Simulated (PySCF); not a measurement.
Input file for PySCF: U-HF/6-31G* on PH3 (SMILES P), a point of a bond scan (R = 1.915 Å).

```python
from pyscf import gto, scf, dft, mp
from pyscf.data.elements import chemcore

mol = gto.M(
    atom='''
    P    -0.00103210    0.00010287    0.12823017
    H    -0.64887142    1.46860066   -0.91689460
    H     1.19074613   -0.12373938   -0.63150938
    H    -0.69435148   -0.96568273   -0.64600679
    ''',
    basis='6-31g*',
    cart=True,
    charge=0, spin=0, verbose=3, max_memory=1800)
mf = scf.UHF(mol)
mf.conv_tol = 1e-8
mf.max_cycle = 100
mf.init_guess_breaksym = True
mf.kernel()
if not mf.converged:
    mf = mf.newton().run(mf.mo_coeff, mf.mo_occ)
for _ in range(4):
    mo, _, stable, _ = mf.stability(return_status=True)
    if stable:
        break
    mf.kernel(mf.make_rdm1(mo, mf.mo_occ))
```

Task: What total energy does the run end on?

Result: -342.3920 hartree.
